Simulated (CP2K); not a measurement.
# One shape, several levels: triplet C2F4

Aim: a comparison of 3 runs (UHF/3-21G, AM1, PM6) of triplet C2F4. 

The results are computed with CP2K 2026.2.

1 further run of the same task is left out (set aside as unsound or not needed).

## (1) The structure to begin with

The species is C2F4 (6 atoms), meant as a triplet with charge 0. As SMILES of the parent species, `FC(F)=C(F)F`. The shape is that of a PBE0-D4/def2-TZVP optimisation. That shape belongs to the parent species and isn't relaxed for this state.

Bond lengths: F1–C2 1.310 Å, C2–F3 1.310 Å, C2–C4 1.320 Å, C4–F5 1.310 Å, C4–F6 1.310 Å. Angles: F1–C2–F3 113.3°, F1–C2–C4 123.4°, F3–C2–C4 123.4°, C2–C4–F5 123.4°, C2–C4–F6 123.4°, F5–C4–F6 113.3°.

## (2) The energy at UHF/3-21G (run 1)

job.inp reads:

```
&GLOBAL
  PROJECT job
  RUN_TYPE ENERGY
  PRINT_LEVEL MEDIUM
&END
&FORCE_EVAL
  METHOD QS
  &DFT
    BASIS_SET_FILE_NAME ./3_21g.basis
    POTENTIAL_FILE_NAME POTENTIAL
    CHARGE 0
    MULTIPLICITY 3
    UKS T
    &QS
      METHOD GAPW
      EPS_DEFAULT 1.0E-10
    &END
    &MGRID
      CUTOFF 280
      REL_CUTOFF 50
      NGRIDS 4
    &END
    ! cluster boundary conditions
    &POISSON
      PERIODIC NONE
      POISSON_SOLVER MULTIPOLE
    &END
    ! SCF settings
    &SCF
      SCF_GUESS ATOMIC
      EPS_SCF 1.0E-06
      MAX_SCF 30
      &OT ON
        MINIMIZER DIIS
        PRECONDITIONER FULL_ALL
      &END
      &OUTER_SCF
        EPS_SCF 1.0E-06
        MAX_SCF 5
      &END
    &END
    ! functional
    &XC
      &XC_FUNCTIONAL NONE
      &END
      &HF
        FRACTION 1
        &SCREENING
          EPS_SCHWARZ 1.0E-10
          SCREEN_ON_INITIAL_P F
        &END
        &INTERACTION_POTENTIAL
          POTENTIAL_TYPE COULOMB
        &END
        &MEMORY
          MAX_MEMORY 1050
        &END
      &END
    &END
    &PRINT
      &MOMENTS
        PERIODIC F
        REFERENCE COM
        MAX_MOMENT 1
      &END
      &MO_CUBES
        NLUMO 3
        NHOMO -1
        WRITE_CUBE F
      &END
      &LOWDIN ON
      &END
      &HIRSHFELD OFF
      &END
    &END
  &END
  &SUBSYS
    ! vacuum box
    &CELL
      ABC [angstrom] 9.3 10 8.7
      PERIODIC NONE
    &END
    &COORD
      F      1.169200    -1.134500    -0.708000
      C      0.202500    -0.640200     0.025700
      F     -0.337500    -1.520600     0.832300
      C     -0.188400     0.618800    -0.041100
      F      0.351500     1.499300    -0.847600
      F     -1.155200     1.113100     0.692600
    &END
    &TOPOLOGY
      &CENTER_COORDINATES
      &END
    &END
    &KIND F
      BASIS_SET 3-21G
      POTENTIAL ALL
      LEBEDEV_GRID 194
      RADIAL_GRID 100
    &END
    &KIND C
      BASIS_SET 3-21G
      POTENTIAL ALL
      LEBEDEV_GRID 194
      RADIAL_GRID 100
    &END
  &END
&END
```

Started as:

```
$ OMP_NUM_THREADS=1 cp2k.psmp job.inp > job.out
```

Standard output:

```text
CP2K| version string:                                       CP2K version 2026.2
[...]
 GLOBAL| Method name                                                        CP2K
[...]
 GLOBAL| Run type                                                         ENERGY
[...]
 DFT| Spin unrestricted (spin-polarized) Kohn-Sham calculation               UKS
 DFT| Multiplicity                                                             3
[...]
 DFT| Charge                                                                   0
[...]
 QS| Method:                                                                GAPW
[...]
 QS| Density cutoff [a.u.]:                                                140.0
[...]
 QS| Relative density cutoff [a.u.]:                                        25.0
[...]
                             - Atoms:                                          6
[...]
                             - Spherical basis functions:                     54
[...]
 Number of electrons:                                                         25
[...]
     1 OT DIIS     0.15E+00    0.6     0.23528653      -450.2347161452 -4.50E+02
[...]
    28 OT DIIS     0.15E+00    0.4     0.00000067      -470.7077286087 -1.39E-09
  *** SCF run converged in    28 steps ***
[...]
  Overlap energy of the core charge distribution:               0.00000632377293
  Self energy of the core charge distribution:               -476.47905197729517
  Core Hamiltonian energy:                                    -31.07917730011242
  Hartree energy:                                              72.80458651055777
  Exchange-correlation energy:                                  0.00000000000000
  Hartree-Fock Exchange energy:                               -50.70111179650389
[...]
                     Mulliken Population Analysis
 #  Atom  Element  Kind  Atomic population (alpha,beta) Net charge  Spin moment
       1     F        1         4.688134     4.670451    -0.358585     0.017683
       2     C        2         3.123711     2.159040     0.717249     0.964672
       3     F        1         4.688147     4.670497    -0.358644     0.017650
       4     C        2         3.123733     2.159056     0.717211     0.964677
       5     F        1         4.688152     4.670488    -0.358640     0.017664
       6     F        1         4.688123     4.670468    -0.358590     0.017655
 # Total charge and spin       25.000000    23.000000     0.000000     2.000000
[...]
  Dipole moment [Debye]
    X=  0.3421719E-03 Y= -0.2455449E-03 Z= -0.4182316E-03  Total=      0.0005935
[...]
 HOMO - LUMO gap [eV] :   18.281905
 ENERGY| Total FORCE_EVAL ( QS ) energy [hartree]           -470.707728608659465
[...]
```

Run time: 24 s. Hardware: 1 thread of Arm Neoverse V1, shared host; peak memory 0.47 GiB.

## (3) A single-point energy at AM1 (run 2)

calc.inp reads:

```
&FORCE_EVAL
  METHOD Quickstep
  &DFT
    MULTIPLICITY 3
    UKS T
    &QS
      METHOD AM1
      EPS_DEFAULT 1.0E-10
      &SE
        &COULOMB
          CUTOFF [angstrom] 50
          RC_RANGE [angstrom] 0
        &END COULOMB
        &EXCHANGE
          CUTOFF [angstrom] 50
          RC_RANGE [angstrom] 0
        &END EXCHANGE
      &END SE
    &END QS
    &POISSON
      PERIODIC NONE
      POISSON_SOLVER ANALYTIC
    &END POISSON
    &SCF
      SCF_GUESS ATOMIC
      EPS_SCF 1.0E-07
      MAX_SCF 40
      &OT
        MINIMIZER DIIS
        PRECONDITIONER FULL_ALL
      &END OT
      &OUTER_SCF
        EPS_SCF 1.0E-07
        MAX_SCF 5
      &END OUTER_SCF
    &END SCF
    &PRINT
      &MOMENTS
        PERIODIC F
        REFERENCE COM
        MAX_MOMENT 1
      &END MOMENTS
      &MO_CUBES
        NLUMO 3
        NHOMO -1
        WRITE_CUBE F
      &END MO_CUBES
      &HIRSHFELD OFF
      &END HIRSHFELD
    &END PRINT
  &END DFT
  &SUBSYS
    &CELL
      ABC 18.3 19 17.7
      PERIODIC NONE
    &END CELL
    &COORD
      UNIT bohr
      F      2.2094678    -2.1438943    -1.3379261
      C      0.3826695    -1.2098027     0.0485660
      F     -0.6377826    -2.8735175     1.5728191
      C     -0.3560244     1.1693625    -0.0776677
      F      0.6642387     2.8332664    -1.6017319
      F     -2.1830116     2.1034541     1.3088243
    &END COORD
    &TOPOLOGY
      &CENTER_COORDINATES
      &END CENTER_COORDINATES
    &END TOPOLOGY
  &END SUBSYS
&END FORCE_EVAL
&GLOBAL
  PROJECT calc
  RUN_TYPE ENERGY
  PRINT_LEVEL MEDIUM
&END GLOBAL
```

Started as:

```
$ OMP_NUM_THREADS=1 cp2k.psmp -i calc.inp -o calc.out
```

Standard output:

```text
CP2K| version string:                                       CP2K version 2026.2
[...]
 GLOBAL| Method name                                                        CP2K
[...]
 GLOBAL| Run type                                                         ENERGY
[...]
                             - Atoms:                                          6
[...]
                             - Spherical basis functions:                     24
[...]
 Number of electrons:                                                         19
[...]
     1 OT DIIS     0.15E+00    0.0     0.18167113       -74.7189009622 -7.47E+01
[...]
    23 OT DIIS     0.15E+00    0.0     0.00000007       -80.6552972022 -5.78E-12
  *** SCF run converged in    23 steps ***
  Core-core repulsion energy [eV]:                           3272.84084615334586
  Core Hamiltonian energy [eV]:                             -3638.13592641243486
  Two-electron integral energy [eV]:                        -3658.89434395025773
  Electronic energy [eV]:                                   -5467.58309838756395
  Total energy [eV]:                                        -2194.74225223421809
  Atomic reference energy [eV]:                              2188.89149382940150
  Heat of formation [kcal/mol]:                              -134.92170473697701
[...]
 SE_DIPOLE| Moment [Debye]         -0.00028425       0.00017596       0.00031559
 SE_DIPOLE| Derivative [a.u.]       0.00000000       0.00000000       0.00000000
 *** WARNING in qs_scf_post_se.F:140 :: Printing of MO cube files not ***
 *** implemented for Semi-Empirical method.                           ***
 ENERGY| Total FORCE_EVAL ( QS ) energy [hartree]            -80.655297202219217
[...]
```

Wall time 1.3 s (1 thread of Arm Neoverse V1, shared host).

## (4) The energy at PM6 (run 3)

run.inp reads:

```
&GLOBAL
 PROJECT_NAME run
 RUN_TYPE ENERGY
 PRINT_LEVEL MEDIUM
&END GLOBAL

&FORCE_EVAL
 METHOD QS
 &DFT
  CHARGE 0
  MULTIPLICITY 3
  UKS T
  &QS
   METHOD PM6
   EPS_DEFAULT 1.0E-10
   &SE
    &COULOMB
     CUTOFF [angstrom] 50
     RC_RANGE [angstrom] 0
    &END COULOMB
    &EXCHANGE
     CUTOFF [angstrom] 50
     RC_RANGE [angstrom] 0
    &END EXCHANGE
   &END SE
  &END QS
  &POISSON
   PERIODIC NONE
   POISSON_SOLVER ANALYTIC
  &END POISSON
  &SCF
   SCF_GUESS ATOMIC
   EPS_SCF 1.0E-06
   MAX_SCF 80
   ADDED_MOS 2
   &DIAGONALIZATION
    ALGORITHM STANDARD
   &END DIAGONALIZATION
   &MIXING
    METHOD DIRECT_P_MIXING
    ALPHA 0.4
   &END MIXING
  &END SCF
  &PRINT
   &MOMENTS
    PERIODIC F
    REFERENCE COM
    MAX_MOMENT 1
   &END MOMENTS
   &MO ON
    ENERGIES T
    OCCUPATION_NUMBERS T
    NDIGITS 6
    &EACH
     QS_SCF 0
    &END EACH
    ADD_LAST NUMERIC
   &END MO
   &HIRSHFELD OFF
   &END HIRSHFELD
  &END PRINT
 &END DFT
 &SUBSYS
  &CELL
   ABC [angstrom] 12.3 13 11.7
   PERIODIC NONE
  &END CELL
  &COORD
   F      7.312200     5.376150     5.149650
   C      6.345500     5.870450     5.883350
   F      5.805500     4.990050     6.689950
   C      5.954600     7.129450     5.816550
   F      6.494500     8.009950     5.010050
   F      4.987800     7.623750     6.550250
  &END COORD
 &END SUBSYS
&END FORCE_EVAL
```

Started as:

```
$ OMP_NUM_THREADS=1 cp2k.psmp -i run.inp > run.out 2>&1
```

Standard output:

```text
CP2K| version string:                                       CP2K version 2026.2
[...]
 GLOBAL| Method name                                                        CP2K
[...]
 GLOBAL| Run type                                                         ENERGY
[...]
                             - Atoms:                                          6
[...]
                             - Spherical basis functions:                     24
[...]
 Number of electrons:                                                         19
[...]
     1 P_Mix/Diag. 0.40E+00    0.0     0.38378865       -73.0005402358 -7.30E+01
[...]
    21 DIIS/Diag.  0.26E-06    0.0     0.00000042       -78.0828665270 -1.59E-11
  *** SCF run converged in    21 steps ***
  Core-core repulsion energy [eV]:                           3159.53359680314134
  Core Hamiltonian energy [eV]:                             -3554.30171629391361
  Two-electron integral energy [eV]:                        -3459.94946838983333
  Electronic energy [eV]:                                   -5284.27645048883005
  Total energy [eV]:                                        -2124.74285368568826
  Atomic reference energy [eV]:                              2121.13106982940099
  Heat of formation [kcal/mol]:                               -83.28972097542463
[...]
 SE_DIPOLE| Moment [Debye]         -0.00045394      -0.00000343       0.00026243
 SE_DIPOLE| Derivative [a.u.]       0.00000000       0.00000000       0.00000000
 ENERGY| Total FORCE_EVAL ( QS ) energy [hartree]            -78.082866526972097
[...]
```

It took 0.3 s on 1 thread of Arm Neoverse V1, shared host.

## (5) The series

| run | level | scheme | SCF convergence threshold | energy (Eh) | dipole moment (D) | HOMO energy (eV) | LUMO energy (eV) | wall time |
| --- | --- | --- | --- | --- | --- | --- | --- | --- |
| 1 | UHF/3-21G | GAPW | 1e-06 | -470.707729 | 0.00 | -7.18 | 0.70 | 24 s |
| 2 | AM1 | – | 1e-07 | -80.655297 | 0.00 | – | – | 1.3 s |
| 3 | PM6 | – | 1e-06 | -78.082867 | 0.00 | -7.97 | -2.66 | 0.3 s |

## (6) Summary of results

| quantity | value |
| --- | --- |
| run 3: total energy | -78.08287 Eh |
| run 3: dipole moment | 0.00 D |
| run 3: HOMO energy (highest over α and β) | -7.97 eV |
| run 3: LUMO energy (lowest over α and β) | -2.66 eV |
| run 3: heat of formation | -83.3 kcal/mol |

In words: Force-field and semi-empirical energies have zeros of their own, so their totals don't compare. All runs together took 26 s, the longest 24 s.
